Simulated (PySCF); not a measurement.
Isomers of C12H10N2. Theory: PBE0-D3(BJ)/def2-SVP geometry optimisation, gas phase (PySCF 2.14.0). One conformer each; no zero-point energy, no entropy. No frequencies were run at this level. Point groups hold within 0.08 Å.

Question: Rank from lowest to highest electronic energy at this level (kJ/mol).
A. `[cH:1]1[cH:2][cH:3][c:4](/[N:5]=[N:6]/[c:7]2[cH:8][cH:9][cH:10][cH:11][cH:12]2)[cH:13][cH:14]1` with C3–C4–N5–N6 180°, N5–N6–C7–C8 0° (azobenzene)
B. `[cH:1]1[cH:2][cH:3][c:4](/[N:5]=[N:6]\[c:7]2[cH:8][cH:9][cH:10][cH:11][cH:12]2)[cH:13][cH:14]1` with C3–C4–N5–N6 -137°, N5–N6–C7–C8 -137° (cis-azobenzene)

Answer: A (0.0), B (56.1).

c1ccc(/N=N/c2ccccc2)cc1 and c1ccc(/N=N\c2ccccc2)cc1 are stereoisomers, 56.1 kJ/mol apart in the conformers taken.

| SMILES | E (Eh) | E rel (kJ/mol) | dipole (D) | point group | A, B, C (MHz) |
| --- | --- | --- | --- | --- | --- |
| c1ccc(/N=N/c2ccccc2)cc1 | -571.70252 | 0.0 | 0.00 | C2h | 2738, 294.3, 265.7 |
| c1ccc(/N=N\c2ccccc2)cc1 | -571.68115 | 56.1 | 3.23 | C2 | 1415, 479.8, 425.3 |

How do the relative energies change in single points at PBE0/pcSseg-1 (no added dispersion term) on the same geometries?

| SMILES | PBE0-D3(BJ)/def2-SVP (kJ/mol) | PBE0/pcSseg-1 (kJ/mol) | shift |
| --- | --- | --- | --- |
| c1ccc(/N=N/c2ccccc2)cc1 | 0.0 | 0.0 | 0.0 |
| c1ccc(/N=N\c2ccccc2)cc1 | 56.1 | 62.5 | +6.4 |

Each column counts from its own lowest isomer. The order is unchanged; the largest shift is 6.4 kJ/mol.

Wall time of the runs with 24 atoms in the input: PBE0/pcSseg-1 NMR shielding (2 runs), 58 to 75 s each; PBE0-D3(BJ)/def2-SVP geometry optimisation (2 runs), 3.2 to 6.7 min each. They ran on 2 threads of Intel Xeon or Intel Xeon Platinum 8488C. Each time covers all that its run computed. The hosts were shared with other jobs.
